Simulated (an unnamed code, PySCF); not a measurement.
System: CH₂N, charge 0, multiplicity 2. It need not be the lowest isomer of its formula. SMILES: C=[N]
Structure (B3LYP-D3(BJ)/def2-TZVP (unnamed code) minimum search):
```xyz
4

N      0.6782     0.2132     0.1933
C     -0.4611    -0.1449    -0.1314
H     -0.6437    -1.1146    -0.6137
H     -1.3376     0.4917     0.0492
```
Charge 0, spin multiplicity 2.
Markedly spin-contaminated UHF reference, which strains HF, MP2 and, less, CCSD(T): C=[N].

Property: enthalpy of formation at 298 K (from the atomisation energy, B3LYP-D3(BJ)/def2-TZVP harmonic zero-point and thermal terms from PySCF, and the atoms' enthalpies of formation in the G2/97 table; no spin-orbit terms, and no core term in the frozen-core levels), in kcal/mol. Cores are frozen in the correlated levels unless marked. UHF or UKS for open shells. Spin-orbit coupling is left out. Non-relativistic. The coupled-cluster limit lacks core correlation, which all-electron functionals hold. Basis-set limits of correlation are two-point, X^-3; Hartree-Fock from the larger set.

Measured: 57.0 kcal/mol (Active Thermochemical Tables 1.112 (ions: stationary electron), as tabulated in the package chemicals); it holds spin-orbit and relativistic effects, which these rows lack, and core correlation, which the frozen-core levels lack.

```
level                                        program  enthalpy of formation at 298 K (kcal/mol)  error against measurement
------------------------------------  --------------  -----------------------------------------  -------------------------
HF/def2-SVP                                  unnamed                                      163.5                      106.5
HF/aug-cc-pVQZ                               unnamed                                      164.9                      107.9
BLYP-D3(BJ)/def2-TZVPD               unnamed + dftd3                                       46.2                      -10.8
B3LYP-D4/def2-TZVPD                  unnamed + dftd4                                       51.3                       -5.7
PBE0-D3(BJ)/def2-TZVP                unnamed + dftd3                                       53.6                       -3.4
BHLYP/def2-TZVPD                             unnamed                                       68.6                       11.6
r2SCANh-D4/def2-TZVPD                unnamed + dftd4                                       59.1                        2.1
B2GP-PLYP/def2-TZVPD                         unnamed                                       62.2                        5.2
MP2/def2-QZVPPD                              unnamed                                       67.2                       10.2
RI-MP2/def2-QZVPP                            unnamed                                       67.4                       10.4
SCS-MP2/6-31G                                unnamed                                      126.1                       69.1
SCS-MP2/cc-pVDZ                              unnamed                                       94.8                       37.8
SCS-MP2/cc-pVQZ                              unnamed                                       65.0                        8.0
CCSD/CBS(cc-pVTZ,cc-pVQZ)                    unnamed                                       66.3                        9.3
CCSD(T)/CBS(def2-TZVPPD,def2-QZVPPD)         unnamed                                       59.3                        2.3
```
